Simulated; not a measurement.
in.yaml

```yaml
crystal:
  periodic: [false, false, false]
  atoms:
    - {symbol: B, position_ang: [0.000000, 0.000000, 0.559918]}
    - {symbol: B, position_ang: [0.000000, 0.000000, -2.298082]}
    - {symbol: H, position_ang: [0.000000, 0.000000, 1.738165]}
basis:
  gaussian: {orbitals: STO-3G, point_charges: [{charge: -1.00, position_ang: [2.560, -0.674, -0.722]}]}
magnetization: {spin_polarized: true, initial_magnetization: 3}
hamiltonian: {xc: {name: PBE0}}
correlation: {method: ccsdt_q, electrons: outside_noble_gas}
```

```sh
$ dft run in.yaml --threads 1 --pin off --events-out ev --progress --plain --max-ram 2393MiB
```

Output:

```
160 factors; integrals over basis functions are off by at most 2.3e-8 eV
mean field evaluation 1: about -1334.9232 eV, gradient 6.2e0 eV
mean field evaluation 2: about -1334.9106 eV, gradient 6.1e0 eV
mean field evaluation 4: about -1334.8062 eV, gradient 7.1e0 eV
mean field evaluation 8: about -1336.1578 eV, gradient 7.4e-1 eV
mean field evaluation 16: about -1336.1862 eV, gradient 3.5e-2 eV
mean field evaluation 32: about -1336.2922 eV, gradient 3.8e-2 eV
mean field evaluation 64: about -1336.2910 eV, gradient 1.7e-1 eV
mean field evaluation 96: about -1336.2905 eV, gradient 1.6e-1 eV
mean field -1336.29241242 eV, -49.1078403849 hartree, gradient 1.3e-7 eV, S^2 3.770121; 8 other end points of the search recorded, 0 dependent functions left out
2 core orbitals not correlated: weight in the atoms' cores, before any rotation towards them, 1.000 or more for the frozen orbitals, at most 0.000 for the correlated occupied ones
reference -1331.02189207 eV, -48.9141523344 hartree; 5, 2 occupied and 4, 7 virtual orbitals, 160 factors
second order -0.84174537 eV of doubles, -0.08474650 eV of singles
cycle   1  -1.34287654 eV  change   -4.1e-1 eV  update   7.3e-2
cycle   2  -1.73066098 eV  change   -3.9e-1 eV  update   3.9e-2
...
cycle  37  -1.76176277 eV  change    3.3e-7 eV  update   2.1e-6
cycle  38  -1.76176285 eV  change   -7.4e-8 eV  update   2.0e-6
cycle  39  -1.76176316 eV  change   -3.1e-7 eV  update   1.8e-6
cycle  40  -1.76176350 eV  change   -3.4e-7 eV  update   1.5e-6
cycle  41  -1.76176373 eV  change   -2.3e-7 eV  update   1.4e-6
cycle  42  -1.76176386 eV  change   -1.3e-7 eV  update   1.3e-6
cycle  43  -1.76176379 eV  change    7.1e-8 eV  update   1.2e-6
cycle  44  -1.76176369 eV  change    9.7e-8 eV  update   1.1e-6
cycle  45  -1.76176374 eV  change   -4.5e-8 eV  update   9.4e-7
cycle  46  -1.76176381 eV  change   -7.5e-8 eV  update   8.4e-7
perturbative correction -0.00007752 eV, -0.0000028489 hartree
Total energy: -1332.78373340 eV, -48.9788988092 hartree
```

Ran on 1 thread of Arm Neoverse V1, shared host: 2.1 s wall, 0.14 GiB peak host memory.
